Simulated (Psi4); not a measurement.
# [NO2]+ (SMILES O=[N+]=O): TPSSh/def2-TZVPPD

What is the vertical singlet–triplet gap of [NO2]+ at TPSSh/def2-TZVPPD? 

The results are computed with Psi4 1.11.

## 1. The system as given

[NO2]+ has 3 atoms, charge +1, and is taken as a singlet. SMILES: `O=[N+]=O`. Geometry: relaxed at PBE0-D4/def2-TZVP.

Bond lengths: O1–N2 1.110 Å, N2–O3 1.110 Å. Angles: O1–N2–O3 180.0°.

## 2. Energy and gradient at TPSSh/def2-TZVPPD

The input, calc.py:

```python
import psi4

psi4.set_memory('2200 MB')
psi4.set_num_threads(1)
psi4.core.set_output_file('run.log', False)

m = psi4.geometry("""
1 1
O     -0.572980     0.927020    -0.209580
N     -0.000010    -0.000010     0.000000
O      0.572990    -0.927010     0.209580
symmetry c1
""")

options = {'reference': 'rks', 'puream': True, 'e_convergence': 1e-09, 'd_convergence': 1e-08, 'scf_type': 'pk', 'dft_radial_points': 99, 'dft_spherical_points': 590}
psi4.set_options(options)

energy_value, wavefunction = psi4.gradient("tpssh/def2-TZVPPD", molecule=m, return_wfn=True)
print('gradient / Eh bohr^-1')
print(energy_value.np.round(6))
print(f'energy = {wavefunction.energy():.10f} Eh')
```

The run is started by

```sh
$ python calc.py
```

run.log:

```text
[...]
  Running in c1 symmetry.
[...]
  Nuclear repulsion =   68.664162171166481
[...]
  Multiplicity = 1
[...]
  Nalpha       = 11
  Nbeta        = 11
[...]
    Number of basis functions: 117
[...]
   @RKS iter   1:  -204.76207148192262    4.99110e-01   3.70565e-03 DIIS/ADIIS
[...]
   @RKS iter   9:  -204.82196779209079   -6.67910e-12   9.00887e-10 DIIS
[...]
    Orbital Energies [Eh]
    ---------------------
    Doubly Occupied:
       1A    -19.574085     2A    -19.574077     3A    -14.906293
       4A     -1.690742     5A     -1.582774     6A     -0.985463
       7A     -0.962571     8A     -0.962571     9A     -0.918582
      10A     -0.743540    11A     -0.743540
[...]
  @RKS Final Energy:  -204.82196779209079
   => Energetics <=
    Nuclear Repulsion Energy =             68.6641621711664811
    One-Electron Energy =                -407.0321956630297677
    Two-Electron Energy =                 154.9474562304236258
    DFT Exchange-Correlation Energy =     -21.4013905306511134
    Empirical Dispersion Energy =           0.0000000000000000
    VV10 Nonlocal Energy =                  0.0000000000000000
    Total Energy =                       -204.8219677920907884
[...]
 Multipole Moments:
 ------------------------------------------------------------------------------------
     Multipole            Electronic (a.u.)      Nuclear  (a.u.)        Total (a.u.)
 ------------------------------------------------------------------------------------
 L = 1.  Multiply by 2.5417464519 to convert [e a0] to [Debye]
 Dipole X            :         -0.0000114            0.0000001           -0.0000113
 Dipole Y            :          0.0000005           -0.0000000            0.0000005
 Dipole Z            :         -0.0000167            0.0000000           -0.0000167
 Magnitude           :                                                    0.0000202
[...]
  -Total Gradient:
     Atom            X                  Y                   Z
    ------   -----------------  -----------------  -----------------
       1        0.000003197343    -0.000000142525    -0.023403921840
       2       -0.000005522361     0.000000246165    -0.000021429863
       3        0.000002325769    -0.000000103673     0.023425352559
[...]
```

On the terminal:

```text
gradient / Eh bohr^-1
[[ 3.0000e-06 -0.0000e+00 -2.3404e-02]
 [-6.0000e-06  0.0000e+00 -2.1000e-05]
 [ 2.0000e-06 -0.0000e+00  2.3425e-02]]
energy = -204.8219677921 Eh
```

Wall time 46 s (1 thread of Intel Xeon Platinum 8259CL at 2.50GHz (Skylake/Cascade Lake), shared host); peak memory 0.69 GiB.

## 3. The triplet, same level

The input, job.py:

```python
import psi4

psi4.set_memory(2200000000)
psi4.set_num_threads(1)
psi4.core.set_output_file('output.dat', False)

m = psi4.geometry("""
1 3
O     -0.572980     0.927020    -0.209580
N     -0.000010    -0.000010     0.000000
O      0.572990    -0.927010     0.209580
symmetry c1
no_reorient
no_com
""")

options = {'basis': 'def2-TZVPPD', 'reference': 'uks', 'puream': True, 'e_convergence': 1e-09, 'd_convergence': 1e-08, 'scf_type': 'pk', 'dft_radial_points': 99, 'dft_spherical_points': 590, 'maxiter': 100}
psi4.set_options(options)

E, wfn = psi4.gradient("tpssh", molecule=m, return_wfn=True)
psi4.oeprop(wfn, "DIPOLE", "MAYER_INDICES", "LOWDIN_CHARGES", title="TPSSH")
print('gradient / Eh bohr^-1')
print(E.np.round(6))
print(f'energy = {wfn.energy():.10f} Eh')
```

The run is started by

```sh
$ python job.py
```

output.dat:

```text
[...]
  Running in c1 symmetry.
[...]
  Nuclear repulsion =   68.664162171166467
[...]
  Multiplicity = 3
[...]
  Nalpha       = 12
  Nbeta        = 10
[...]
    Number of basis functions: 117
[...]
   @UKS iter   1:  -204.54872195680085    7.12459e-01   1.96561e-03 DIIS/ADIIS
[...]
   @UKS iter  12:  -204.56819408557118   -3.45040e-11   8.62715e-09 DIIS
[...]
   @S^2 Observed:                2.022808804E+00
[...]
    Orbital Energies [Eh]
    ---------------------
    Alpha Occupied:
       1A    -19.594836     2A    -19.594819     3A    -14.810350
       4A     -1.694709     5A     -1.595512     6A     -1.004740
       7A     -0.979425     8A     -0.970574     9A     -0.931440
      10A     -0.810142    11A     -0.776034    12A     -0.478379
    Alpha Virtual:
      13A     -0.432130    14A     -0.290611    15A     -0.131295
      16A     -0.126332    17A     -0.123818    18A     -0.113547
      19A     -0.072788    20A     -0.055980    21A     -0.053852
      22A     -0.003709    23A     -0.003130    24A      0.021041
      25A      0.084245    26A      0.146154    27A      0.154112
[...]
  @UKS Final Energy:  -204.56819408557118
   => Energetics <=
    Nuclear Repulsion Energy =             68.6641621711664669
    One-Electron Energy =                -406.9829316408643649
    Two-Electron Energy =                 155.2324964343366389
    DFT Exchange-Correlation Energy =     -21.4819210502099232
    Empirical Dispersion Energy =           0.0000000000000000
    VV10 Nonlocal Energy =                  0.0000000000000000
    Total Energy =                       -204.5681940855711787
[...]
  -Total Gradient:
     Atom            X                  Y                   Z
    ------   -----------------  -----------------  -----------------
       1        0.119159646450    -0.192819521956     0.043588148957
       2        0.000039188765     0.000006112719     0.000007782346
       3       -0.119198833888     0.192813411088    -0.043595931317
[...]
 Multipole Moments:
 ------------------------------------------------------------------------------------
     Multipole            Electronic (a.u.)      Nuclear  (a.u.)        Total (a.u.)
 ------------------------------------------------------------------------------------
 L = 1.  Multiply by 2.5417464519 to convert [e a0] to [Debye]
 Dipole X            :         -0.0000090            0.0000189            0.0000099
 Dipole Y            :         -0.0000061            0.0000189            0.0000128
 Dipole Z            :          0.0000023            0.0000000            0.0000023
 Magnitude           :                                                    0.0000164
[...]
```

The script printed:

```text
gradient / Eh bohr^-1
[[ 1.19160e-01 -1.92820e-01  4.35880e-02]
 [ 3.90000e-05  6.00000e-06  8.00000e-06]
 [-1.19199e-01  1.92813e-01 -4.35960e-02]]
energy = -204.5681940856 Eh
```

It took 76 s on 1 thread of Intel Xeon Platinum 8259CL at 2.50GHz (Skylake/Cascade Lake), shared host; peak memory 0.7 GiB.

## 4. Results

Level: TPSSh/def2-TZVPPD.

| quantity | value |
| --- | --- |
| singlet: total energy | -204.82197 Eh |
| singlet: HOMO energy | -20.23 eV |
| singlet: LUMO energy | -11.35 eV |
| singlet: HOMO–LUMO gap | 8.88 eV |
| singlet: largest force on an atom | 1.205 eV/Å |
| triplet: total energy | -204.56819 Eh |
| triplet: HOMO energy (highest over α and β) | -13.02 eV |
| triplet: ⟨S²⟩ | 2.023 |
| triplet: largest force on an atom | 11.870 eV/Å |
| vertical energy of the triplet above the singlet | 6.906 eV |

In words: At this shape the triplet lies 6.91 eV (159 kcal/mol) above the singlet. The largest force (singlet) is 1.20 eV/Å: the shape isn't a stationary point for this species at this level.
